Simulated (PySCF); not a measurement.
Isomers of C4H11N. The calculation used PBE0-D3(BJ)/def2-SVP geometry optimisation, gas phase in PySCF. One conformer each; no zero-point energy, no entropy. No frequencies were run at this level. Point groups hold within 0.08 Å.

**Question.** Rank from lowest to highest electronic energy at this level (kcal/mol).
A. `[CH3:1][CH2:2][CH2:3][NH:4][CH3:5]` with C1–C2–C3–N4 -177°, C2–C3–N4–C5 180°
B. `CC(C)(C)N`

**Answer.** B (0.0), A (9.4).

```
   SMILES      E (Eh)  E rel (kcal/mol)  dipole (D)  point group      A, B, C (MHz)
CC(C)(C)N  -213.39967               0.0        1.19           Cs   4625, 4598, 4503
    CCCNC  -213.38461               9.4        0.82            –  18966, 2047, 1945
```

**Question.** How do the relative energies change in single points at PBE0/pcSseg-1 (no added dispersion term) on the same geometries?

**Answer.** 
| SMILES | PBE0-D3(BJ)/def2-SVP (kcal/mol) | PBE0/pcSseg-1 (kcal/mol) | shift |
| --- | --- | --- | --- |
| CC(C)(C)N | 0.0 | 0.0 | 0.0 |
| CCCNC | 9.4 | 9.9 | +0.5 |

Each column counts from its own lowest isomer. The order is unchanged; the largest shift is 0.5 kcal/mol.

Wall-clock times with 16 atoms in the input: PBE0/pcSseg-1 NMR shielding (2 runs), 9.6 to 13 s each; PBE0-D3(BJ)/def2-SVP geometry optimisation (2 runs), 31 to 32 s each. They ran on one thread of Intel Xeon at 2.3 GHz (where recorded). Each time covers all that its run computed. Some hosts were shared, so the times are rough.
